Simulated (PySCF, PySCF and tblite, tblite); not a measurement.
**C5H9N: a path driven as pyramidal inversion, and NMR exchange**

Aim: the barrier and rate of pyramidal inversion in C5H9N (`C=C1CCNC1`), and what it does to NMR lines.

Programs: PySCF 2.14.0 with density-fitted response routines of our own, and tblite 0.8.0. All values are computed, except where a source is named. Atoms count from 0 throughout.

## Step 1: The molecule as given

15 atoms, charge 0, multiplicity 1; geometry from: force field or distance geometry start.

Bonds of the start (Å): C0–C1 1.35, C0–H6 1.09, C0–H7 1.08, C1–C2 1.50, C1–C5 1.49, C2–C3 1.54, C2–H8 1.09, C2–H9 1.10, C3–H10 1.10, C3–H11 1.10, C3–N4 1.46, C5–H13 1.10, C5–H14 1.10, N4–C5 1.47, N4–H12 1.02.

## Step 2: GFN2-xTB relaxation, start minimum

The job: settings as JSON, then the geometry in Å.

```
{"job": {"xc": "GFN2-xTB", "basis": "xTB", "kind": "relax"}, "charge": 0, "multiplicity": 1}
C      2.112700    -0.084400     0.222700
C      0.774600     0.013800     0.042500
C     -0.224200    -0.918100     0.658300
C     -1.496400    -0.533700    -0.118900
N     -1.354400     0.889300    -0.411500
C      0.065500     1.046300    -0.765000
H      2.783100     0.628800    -0.247700
H      2.547000    -0.861000     0.838500
H      0.026000    -1.972800     0.521300
H     -0.356100    -0.695800     1.726300
H     -1.574900    -1.113800    -1.045700
H     -2.404200    -0.737600     0.476100
H     -1.523400     1.422200     0.447400
H      0.213400     0.854300    -1.834600
H      0.406800     2.070500    -0.531600
```

Run with:

```console
$ OMP_NUM_THREADS=1 python ens_run.py task.json out
```

The driver reads the study from task.json and runs its stages one after another.

Output:

```text
step      E/eV     max force
  0    -494.74796    2.864
  1    -494.78487    2.250
  2    -494.82081    0.263
  3    -494.82613    0.198
  4    -494.83360    0.153
  5    -494.83526    0.125
  6    -494.83820    0.126
  7    -494.83972    0.111
  8    -494.84091    0.070
  9    -494.84140    0.047
 10    -494.84178    0.048
 11    -494.84215    0.054
 12    -494.84250    0.046
 13    -494.84277    0.035
 14    -494.84299    0.036
 15    -494.84317    0.029
 16    -494.84329    0.028
 17    -494.84335    0.018
 18    -494.84340    0.017
 19    -494.84344    0.018
 20    -494.84349    0.016
 21    -494.84352    0.015
 22    -494.84355    0.012
 23    -494.84357    0.013
 24    -494.84360    0.014
 25    -494.84363    0.013
 26    -494.84366    0.015
 27    -494.84368    0.016
 28    -494.84371    0.016
 29    -494.84374    0.015
 30    -494.84377    0.013
 31    -494.84381    0.022
 32    -494.84385    0.025
 33    -494.84391    0.018
 34    -494.84397    0.018
 35    -494.84402    0.018
 36    -494.84408    0.026
 37    -494.84415    0.027
 38    -494.84422    0.019
 39    -494.84427    0.018
 40    -494.84431    0.017
 41    -494.84435    0.020
 42    -494.84440    0.018
 43    -494.84444    0.013
 44    -494.84447    0.016
 45    -494.84450    0.017
 46    -494.84455    0.018
 47    -494.84460    0.016
 48    -494.84463    0.013
 49    -494.84466    0.010
 50    -494.84468    0.012
 51    -494.84470    0.012
 52    -494.84472    0.008
 53    -494.84472    0.007
 54    -494.84473    0.006
 55    -494.84473    0.006
 56    -494.84474    0.006
 57    -494.84474    0.005
 58    -494.84475    0.004
 59    -494.84475    0.004
 60    -494.84475    0.004
 61    -494.84475    0.004
 62    -494.84475    0.005
 63    -494.84476    0.004
 64    -494.84476    0.004
 65    -494.84476    0.004
 66    -494.84476    0.004
 67    -494.84476    0.004
 68    -494.84477    0.004
 69    -494.84477    0.003
 70    -494.84477    0.003
```

The energy fell by 0.097 eV, and the atoms moved 0.06 Å (root mean square).

## Step 3: Relaxed scan, inversion

The job: settings as JSON, then the geometry in Å.

```
{"job": {"xc": "GFN2-xTB", "basis": "xTB", "coordinate": [["t", [12, 3, 5, 4], 0.3333333333333333], ["t", [3, 5, 12, 4], 0.3333333333333333], ["t", [5, 12, 3, 4], 0.3333333333333333]], "kind": "drive"}, "charge": 0, "multiplicity": 1}
C      2.112229    -0.051708     0.255173
C      0.807398    -0.004394     0.065230
C     -0.222515    -0.946001     0.631797
C     -1.512395    -0.513327    -0.090106
N     -1.348376     0.898933    -0.407879
C      0.061834     1.022621    -0.760975
H      2.774041     0.675000    -0.184401
H      2.571379    -0.820756     0.853153
H      0.029996    -1.990492     0.455335
H     -0.314318    -0.796441     1.711033
H     -1.606812    -1.054519    -1.036838
H     -2.414991    -0.677880     0.497171
H     -1.532397     1.451832     0.425343
H      0.166062     0.775709    -1.825012
H      0.424451     2.039412    -0.610936
```

Output:

```text
point  coordinate     E/eV
  0    -30.300     -494.78519
  1    -20.600     -494.66237
  2    -10.100     -494.57992
  3      0.300     -494.57038
  4     10.600     -494.62442
  5     20.400     -494.71561
  6     29.400     -494.79198
  7     37.200     -494.79193
```

The highest point is number 3, 5.0 kcal/mol above the first.

## Step 4: Nudged elastic band, leg 1

Changed since step 3:

```diff
@@ -1,2 +1,2 @@
-{"job": {"xc": "GFN2-xTB", "basis": "xTB", "coordinate": [["t", [12, 3, 5, 4], 0.3333333333333333], ["t", [3, 5, 12, 4], 0.3333333333333333], ["t", [5, 12, 3, 4], 0.3333333333333333]], "kind": "drive"}, "charge": 0, "multiplicity": 1}
+{"job": {"xc": "GFN2-xTB", "basis": "xTB", "kind": "neb"}, "charge": 0, "multiplicity": 1}
 C      2.112229    -0.051708     0.255173
```

Output:

```text
image   E - E0 / eV
  0       0.0000
  1       0.0200
  2       0.0822
  3       0.2762
  4       0.1505
  5       0.0469
  6       0.0378
```

The highest point is number 3, 6.4 kcal/mol above the first.

## Step 5: Saddle search, leg 1

The job: settings as JSON, then the geometry in Å.

```
{"job": {"xc": "GFN2-xTB", "basis": "xTB", "kind": "saddle"}, "charge": 0, "multiplicity": 1}
C      2.142109    -0.128516     0.177779
C      0.831023    -0.012078     0.075113
C     -0.184941    -0.962100     0.651137
C     -1.515718    -0.532795     0.016448
N     -1.278418     0.816587    -0.398278
C      0.103250     1.103485    -0.631555
H      2.809933     0.600364    -0.248295
H      2.597322    -0.955496     0.695017
H      0.063277    -2.000193     0.434462
H     -0.219389    -0.841009     1.736089
H     -1.755617    -1.194742    -0.836912
H     -2.350447    -0.583929     0.721799
H     -1.995348     1.507276    -0.453823
H      0.368623     1.096905    -1.706556
H      0.384342     2.086240    -0.232424
```

Output:

```text
step      E/eV     max force
  0    -494.56855   0.0390
  1    -494.57182   0.0435
  2    -494.57345   0.0899
  3    -494.57299   0.0090
  4    -494.57399   0.0253
  5    -494.57346   0.0058
  6    -494.57400   0.0064
  7    -494.57440   0.0106
  8    -494.57465   0.0114
  9    -494.57475   0.0144
 10    -494.57476   0.0014
lowest wavenumbers (cm-1): -601.9 71.9 135.2 355.2 404.5 585.9
```

Point group C1; 1 imaginary mode, 602i cm⁻¹, carried by H12, N4. Steps downhill from it reached both ends.

## Step 6: DFT refinement, start: B3LYP-D3(BJ)/def2-SVP

The job: settings as JSON, then the geometry in Å.

```
{"job": {"xc": "B3LYP", "basis": "def2-SVP", "kind": "refine"}, "charge": 0, "multiplicity": 1}
C      2.112229    -0.051708     0.255173
C      0.807398    -0.004394     0.065230
C     -0.222515    -0.946001     0.631797
C     -1.512395    -0.513327    -0.090106
N     -1.348376     0.898933    -0.407879
C      0.061834     1.022621    -0.760975
H      2.774041     0.675000    -0.184401
H      2.571379    -0.820756     0.853153
H      0.029996    -1.990492     0.455335
H     -0.314318    -0.796441     1.711033
H     -1.606812    -1.054519    -1.036838
H     -2.414991    -0.677880     0.497171
H     -1.532397     1.451832     0.425343
H      0.166062     0.775709    -1.825012
H      0.424451     2.039412    -0.610936
```

Output:

```text
step      E/eV     max force
  0     -6816.54697   0.6556
  1     -6816.59344   0.1088
  2     -6816.59397   0.0145
```

Run time: 86 s. Hardware: 1 thread of Intel Xeon at 2.50GHz, shared host; peak memory 0.56 GiB.

The energy fell by 0.047 eV, and the atoms moved 0.03 Å (root mean square).

DFT refinement, saddle of leg 1: B3LYP-D3(BJ)/def2-SVP:

The job: settings as JSON, then the geometry in Å.

```
{"job": {"xc": "B3LYP", "basis": "def2-SVP", "kind": "refine"}, "charge": 0, "multiplicity": 1}
C      2.135449    -0.195606     0.074502
C      0.828959    -0.007530     0.084480
C     -0.191325    -0.911205     0.720040
C     -1.494746    -0.559847    -0.006682
N     -1.279864     0.783267    -0.457873
C      0.101589     1.148690    -0.551658
H      2.804842     0.501799    -0.399540
H      2.587446    -1.051078     0.546507
H      0.074007    -1.962959     0.630515
H     -0.272758    -0.666667     1.782313
H     -1.654391    -1.255862    -0.851370
H     -2.368329    -0.626018     0.649642
H     -2.022311     1.432290    -0.610313
H      0.435487     1.284237    -1.595107
H      0.315947     2.086490    -0.015455
```

Output:

```text
step      E/eV     max force
  0     -6816.37986   0.6493
  1     -6816.43427   0.1375
  2     -6816.44117   0.1508
  3     -6816.44269   0.1115
  4     -6816.44330   0.1424
  5     -6816.44381   0.0324
  6     -6816.44394   0.0150
```

Wall time 3 min (1 thread of Intel Xeon at 2.50GHz, shared host); peak memory 0.58 GiB.

Relaxing gained 0.064 eV and moved the atoms by 0.14 Å on average (rms).

DFT refinement, end: B3LYP-D3(BJ)/def2-SVP:

The job: settings as JSON, then the geometry in Å.

```
{"job": {"xc": "B3LYP", "basis": "def2-SVP", "kind": "refine"}, "charge": 0, "multiplicity": 1}
C      2.144654    -0.145158     0.132839
C      0.832213    -0.011595     0.096500
C     -0.182158    -0.958258     0.679552
C     -1.490534    -0.500333     0.033803
N     -1.292124     0.932107    -0.098869
C      0.075719     1.116220    -0.555802
H      2.801134     0.587537    -0.304561
H      2.613854    -0.991627     0.604064
H      0.051525    -2.002005     0.475332
H     -0.228376    -0.817607     1.761264
H     -1.625138    -1.008253    -0.937666
H     -2.367397    -0.698369     0.652912
H     -1.972158     1.367881    -0.711193
H      0.184588     1.039333    -1.652494
H      0.443303     2.098406    -0.247522
```

Output:

```text
step      E/eV     max force
  0     -6816.55597   0.6478
  1     -6816.60127   0.1183
  2     -6816.60203   0.0406
  3     -6816.60224   0.0110
```

Run time: 1.7 min. Hardware: 1 thread of Intel Xeon at 2.50GHz, shared host; peak memory 0.58 GiB.

Relaxing gained 0.046 eV and moved the atoms by 0.04 Å on average (rms).

## Step 7: Shieldings, start: PBE/pcSseg-1

The job: settings as JSON, then the geometry in Å.

```
{"job": {"kind": "nmr", "xc": "PBE", "basis": "pcSseg-1", "pop": false}, "charge": 0, "multiplicity": 1}
C      2.135265    -0.060709     0.244673
C      0.813446    -0.002363     0.066379
C     -0.230933    -0.946725     0.638116
C     -1.523198    -0.519427    -0.096526
N     -1.360882     0.902041    -0.415648
C      0.058238     1.037826    -0.759481
H      2.803527     0.680769    -0.204486
H      2.600975    -0.849413     0.843178
H      0.030925    -2.007634     0.499017
H     -0.335858    -0.776482     1.724878
H     -1.621581    -1.085243    -1.040192
H     -2.441181    -0.690634     0.484570
H     -1.542986     1.445381     0.428681
H      0.192688     0.814717    -1.835537
H      0.417141     2.065886    -0.599535
```

Output:

```text
coarse grid: 12072 points
cycle   1  E = -250.1747572633  dE =  4.672e-01  |g| = 5.343e-01  |ddm| = 3.484e+00
cycle   2  E = -250.0925844475  dE =  8.217e-02  |g| = 7.789e-01  |ddm| = 1.426e+00
cycle   3  E = -250.2529895805  dE = -1.604e-01  |g| = 9.003e-02  |ddm| = 9.099e-01
cycle   4  E = -250.2543426278  dE = -1.353e-03  |g| = 4.179e-02  |ddm| = 1.073e-01
cycle   5  E = -250.2547116494  dE = -3.690e-04  |g| = 1.236e-02  |ddm| = 5.117e-02
cycle   6  E = -250.2547292591  dE = -1.761e-05  |g| = 8.669e-03  |ddm| = 1.633e-02
cycle   7  E = -250.2547492183  dE = -1.996e-05  |g| = 5.445e-04  |ddm| = 8.384e-03
cycle   8  E = -250.2547492809  dE = -6.257e-08  |g| = 2.914e-04  |ddm| = 8.253e-04
final grid: 115384 points
cycle   9  E = -250.3033464224  dE = -2.882e-05  |g| = 1.274e-02  |ddm| = 3.944e-02
cycle  10  E = -250.3032816724  dE =  6.475e-05  |g| = 2.031e-02  |ddm| = 3.207e-02
cycle  11  E = -250.3033856952  dE = -1.040e-04  |g| = 3.834e-03  |ddm| = 2.175e-02
cycle  12  E = -250.3033894704  dE = -3.775e-06  |g| = 7.023e-04  |ddm| = 3.639e-03
cycle  13  E = -250.3033895951  dE = -1.247e-07  |g| = 1.674e-04  |ddm| = 6.741e-04
cycle  14  E = -250.3033896011  dE = -6.034e-09  |g| = 4.054e-05  |ddm| = 2.118e-04
cycle  15  E = -250.3033896015  dE = -3.320e-10  |g| = 9.960e-06  |ddm| = 5.335e-05
converged SCF energy = -250.3033896015

GIAO shielding tensors (ppm)
atom      isotropic    diamagn.    paramagn.     s11        s22        s33       span
  0 C       72.351     250.848    -178.497    -31.281     90.223    158.111    189.392
  1 C       17.971     261.495    -243.524    -84.988     26.027    112.875    197.864
  2 C      139.114     248.201    -109.086    115.707    144.661    156.975     41.268
  3 C      125.286     246.582    -121.295     86.038    128.620    161.201     75.163
  4 N      191.517     319.589    -128.072    150.197    208.698    215.656     65.459
  5 C      119.508     245.190    -125.682     85.033    122.601    150.890     65.857
  6 H       25.943      29.996      -4.052     23.185     24.501     30.144      6.959
  7 H       25.812      30.110      -4.298     23.106     24.083     30.247      7.141
  8 H       28.707      30.338      -1.631     25.039     27.363     33.720      8.681
  9 H       28.934      30.475      -1.542     24.613     27.946     34.242      9.630
 10 H       28.414      29.347      -0.933     23.165     27.555     34.523     11.358
 11 H       28.147      28.875      -0.728     23.990     26.704     33.748      9.758
 12 H       30.414      32.897      -2.482     22.771     29.452     39.020     16.249
 13 H       27.725      29.119      -1.395     22.771     27.318     33.085     10.314
 14 H       27.661      29.879      -2.218     23.940     27.065     31.978      8.038
```

Wall time 59 s (1 thread of Intel Xeon at 2.50GHz, shared host); peak memory 0.63 GiB.

This run: HOMO -5.19 eV, LUMO -0.78 eV; dipole 1.04 D.

(Continued in part 2 of 2.)
